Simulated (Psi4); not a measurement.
**TPSS/6-31G run of ClH3SSi (SMILES S[SiH2]Cl)**

Wanted: energy and gradient of ClH3SSi. 

Program for the calculation: Psi4 1.11.

### 1 The structure to begin with

The species is ClH3SSi (6 atoms), typed as a singlet with charge 0. As SMILES, `S[SiH2]Cl`. The shape is that of a PBE0-D4/def2-TZVP optimisation.

Bond lengths: S1–Si2 2.120 Å, Si2–Cl3 2.054 Å, S1–H4 1.344 Å, Si2–H5 1.479 Å, Si2–H6 1.478 Å. Angles: S1–Si2–Cl3 112.9°, S1–Si2–H5 111.2°, S1–Si2–H6 105.5°, Cl3–Si2–H5 106.5°, Cl3–Si2–H6 108.5°, Si2–S1–H4 94.3°, H5–Si2–H6 112.3°.

### 2 Energy and gradient at TPSS/6-31G

The input, input.in:

```
memory 1600 mb

molecule {
  S     -1.236400    -1.164100    -0.152600
  Si     0.414400     0.096000     0.275300
  Cl    -0.126200     2.058900     0.544800
  H     -1.433800    -0.657400    -1.382000
  H      1.399700     0.078700    -0.827100
  H      0.982200    -0.412100     1.541500
  symmetry c1
}

set reference rks
set puream true
set e_convergence 1e-09
set d_convergence 1e-08
set scf_type pk
set dft_radial_points 99
set dft_spherical_points 590

e, wfn = gradient("tpss/6-31G", return_wfn=True)
oeprop(wfn, "LOWDIN_CHARGES", "WIBERG_LOWDIN_INDICES", "DIPOLE", title="TPSS")
```

Started as:

```bash
$ psi4 -n 1 input.in input.out
```

input.out:

```text
Psi4 1.11 release

gradient() will perform analytic gradient computation.

   => Loading Basis Set <=

    Name: 6-31G
    Role: ORBITAL
    Keyword: BASIS

         ---------------------------------------------------------
                                   SCF
                              RKS Reference
                        1 Threads,   1525 MiB Core
         ---------------------------------------------------------

  ==> Geometry <==

    Molecular point group: c1
    Full point group: C1

    Geometry (in Angstrom), charge = 0, multiplicity = 1:

       Center              X                  Y                   Z               Mass
    ------------   -----------------  -----------------  -----------------  -----------------
         S           -0.915859302974    -1.536424087474    -0.369069571530    31.972071174400
         SI           0.734940697026    -0.276324087474     0.058830428470    27.976926534650
         CL           0.194340697026     1.686575912526     0.328330428470    34.968852682000
         H           -1.113259302974    -1.029724087474    -1.598469571530     1.007825032230
         H            1.720240697026    -0.293624087474    -1.043569571530     1.007825032230
         H            1.302740697026    -0.784424087474     1.325030428470     1.007825032230

  Running in c1 symmetry.

  Rotational constants: A =      0.45870  B =      0.08046  C =      0.07109 [cm^-1]
  Rotational constants: A =  13751.34190  B =   2412.02214  C =   2131.09098 [MHz]
  Nuclear repulsion =  192.849817878496708

  Charge       = 0
  Multiplicity = 1
  Electrons    = 50
  Nalpha       = 25
  Nbeta        = 25

  ==> Algorithm <==

  SCF Algorithm Type is PK.
  DIIS enabled.
  MOM disabled.
  Fractional occupation disabled.
  Guess Type is SAD.
  Energy threshold   = 1.00e-09
  Density threshold  = 1.00e-08
  Integral threshold = 1.00e-12

  ==> Primary Basis <==

[... 53 lines left out ...]
    Weights Tolerance      =       1.00E-15
[... 49 lines left out ...]
   @RKS iter SAD: -1149.62458474596224   -1.14962e+03   0.00000e+00
[... 1 line left out ...]
   @RKS iter   2: -1149.58407449679498    2.44129e-02   7.98342e-03 ADIIS/DIIS
[... 1 line left out ...]
   @RKS iter   4: -1149.67532363258101   -1.93720e-03   2.90514e-04 ADIIS/DIIS
[... 1 line left out ...]
   @RKS iter   6: -1149.67546268986939   -8.14498e-06   2.21716e-05 DIIS
[... 1 line left out ...]
   @RKS iter   8: -1149.67546350630209   -4.55407e-09   3.04099e-07 DIIS
[... 1 line left out ...]
   @RKS iter  10: -1149.67546350649673   -5.45697e-12   3.21456e-09 DIIS
[... 29 lines left out ...]
    Final Occupation by Irrep:
[... 9 lines left out ...]
    Nuclear Repulsion Energy =            192.8498178784967081
[... 1 line left out ...]
    Two-Electron Energy =                 705.4109685874884690
[... 1 line left out ...]
    Empirical Dispersion Energy =           0.0000000000000000
[... 1 line left out ...]
    Total Energy =                      -1149.6754635064967260
[... 15 lines left out ...]
 Dipole Y            :          3.2128297           -3.5664884           -0.3536587
[... 93 lines left out ...]
    Weights Tolerance      =       1.00E-15
[... 13 lines left out ...]
Properties will be evaluated at   0.000000,   0.000000,   0.000000 [a0]

Properties computed using the TPSS density matrix

 Multipole Moments:

 ------------------------------------------------------------------------------------
     Multipole            Electronic (a.u.)      Nuclear  (a.u.)        Total (a.u.)
 ------------------------------------------------------------------------------------

 L = 1.  Multiply by 2.5417464519 to convert [e a0] to [Debye]
 Dipole X            :         -1.1362811            1.6042544            0.4679733
 Dipole Y            :          3.2128297           -3.5664884           -0.3536587
 Dipole Z            :          1.0678662           -1.5436768           -0.4758106
 Magnitude           :                                                    0.7552941

 ------------------------------------------------------------------------------------
  Lowdin Charges: (a.u.)
   Center  Symbol    Alpha    Beta     Spin     Total
       1     S     8.09572  8.09572  0.00000 -0.19144
       2    SI     6.78070  6.78070  0.00000  0.43859
       3    CL     8.61373  8.61373  0.00000 -0.22747
       4     H     0.45060  0.45060  0.00000  0.09880
       5     H     0.53213  0.53213  0.00000 -0.06426
       6     H     0.52711  0.52711  0.00000 -0.05423

  Total alpha = 25.00000, Total beta = 25.00000, Total charge =  0.00000

  Wiberg Bond Indices using Orthogonal Lowdin Orbitals:

  Irrep: 1 Size: 6 x 6

                 1                   2                   3                   4                   5

    1     0.00000000000000     1.19067215040994     0.11040127762208     0.97417906376936     0.04267068738603
    2     1.19067215040994     0.00000000000000     1.07767041213913     0.01742389621305     0.90454289295212
    3     0.11040127762208     1.07767041213913     0.00000000000000     0.00125968301448     0.04680440522092
    4     0.97417906376936     0.01742389621305     0.00125968301448     0.00000000000000     0.00330926738205
    5     0.04267068738603     0.90454289295212     0.04680440522092     0.00330926738205     0.00000000000000
    6     0.02302096191384     0.91822027032219     0.04519871189687     0.01250071984040     0.01001930321319

                 6

    1     0.02302096191384
    2     0.91822027032219
    3     0.04519871189687
    4     0.01250071984040
    5     0.01001930321319
    6     0.00000000000000

  Atomic Valences:

 #  #
 Irrep: 1
      1:    2.340944141101253
      2:    4.108529622036430
      3:    1.281334489893482
      4:    1.008672630219350
      5:    1.007346556154317
      6:    1.008959967186490

    Psi4 run time: 0:00:22.93
```

It took 25 s on 1 thread of AMD EPYC 7R43 (Zen 3), shared host; peak memory 1.1 GiB.

### 3 Summary of results

At TPSS/6-31G:

| quantity | value |
| --- | --- |
| total energy | -1149.67546 Eh |
| dipole moment | 1.92 D |
| HOMO energy | -6.94 eV |
| LUMO energy | -0.95 eV |
| HOMO–LUMO gap | 5.99 eV |
| largest force on an atom | 2.670 eV/Å |

In words: The largest force is 2.67 eV/Å: the shape isn't a stationary point for this species at this level.
